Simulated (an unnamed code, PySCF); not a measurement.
The pair A = NH3 (SMILES N) (first 4 atoms), B = C2H4 (SMILES C=C); geometry from B3LYP-D3(BJ)/def2-TZVP.
(charge 0, multiplicity 1):
```xyz
10

N      0.123    -0.087    -0.166
H      0.329     0.708    -0.760
H      0.724    -0.849    -0.460
H     -0.833    -0.365    -0.354
C     -0.435    -0.310     4.140
C      0.359     0.424     3.373
H     -1.126    -1.029     3.716
H     -0.431    -0.225     5.221
H      1.047     1.141     3.807
H      0.352     0.335     2.292
```

Frozen-core correlation. CBS: X⁻³ extrapolation of the correlation energy, Hartree–Fock from the larger set. MP2 and its Hartree–Fock in aug-cc-pVTZ are density fitted.

Codes used: the unnamed code with Gaussian orbitals; PySCF for the dispersion terms. Each number belongs to the level named beside it.

The monomers are drawn apart, rigid, along the line of their centres of mass. Counterpoise-corrected interaction energies (kcal/mol):

```tsv
level	R = 4.995 Å	R = 5.996 Å
PBE/def2-TZVPPD	-0.6513	-0.2306
PBE-D3(BJ)/def2-TZVPPD	-0.8267	-0.2879
wB97M-V/def2-TZVPPD	-0.6918	-0.2652
MP2/CBS(aug-cc-pVDZ, aug-cc-pVTZ) + ΔCCSD(T)/aug-cc-pVDZ	-0.7091	-0.2624
```

Problem. R is the distance of the centres of mass. Find the local exponent m of E ∝ R⁻ᵐ between the two points.

Solution. 
m = ln(E₁/E₂)/ln(R₂/R₁): PBE/def2-TZVPPD 5.7; PBE-D3(BJ)/def2-TZVPPD 5.8; wB97M-V/def2-TZVPPD 5.2; MP2/CBS(aug-cc-pVDZ, aug-cc-pVTZ) + ΔCCSD(T)/aug-cc-pVDZ 5.4. For scale, two fixed dipoles give m = 3, dipole and quadrupole 4, quadrupoles 5, and dispersion or dipole-induced dipole 6 at long range; at these distances several terms mix, and what is left of overlap and damping shifts m, so it need not match one of them.
